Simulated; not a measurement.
We consider rock-salt MgSe, described by r²SCAN0 (PAW).

Settings: plane-wave cutoff 600 eV, 8×8×8 k mesh, scalar-relativistic PAW data made under PBE.

Cell (relaxed at this level):

```
CELL_PARAMETERS angstrom
      0.00000     2.72596     2.72596
      2.72596     0.00000     2.72596
      2.72596     2.72596     0.00000
ATOMIC_POSITIONS crystal
  Mg 0.00000 0.00000 0.00000
  Se 0.50000 0.50000 0.50000
```

Estimate the elastic constant C12, Poisson ratio, Voigt–Reuss–Hill shear modulus (Hill average), Young modulus, Voigt–Reuss–Hill bulk modulus, elastic constant C11 and elastic constant C44 that the calculation returns.


* **elastic constant C12**: 38.6 GPa
* **Poisson ratio**: 0.217
* **Voigt–Reuss–Hill shear modulus (Hill average)**: 48.2 GPa
* **Young modulus**: 117 GPa
* **Voigt–Reuss–Hill bulk modulus**: 68.9 GPa
* **elastic constant C11**: 130 GPa
* **elastic constant C44**: 50.0 GPa

Elastic constants are with the ions relaxed.

Static lattice: no zero-point or thermal effects.

Computing time: around 50 core-minutes (rough).

The program is a quantum-chemistry and plane-wave code.
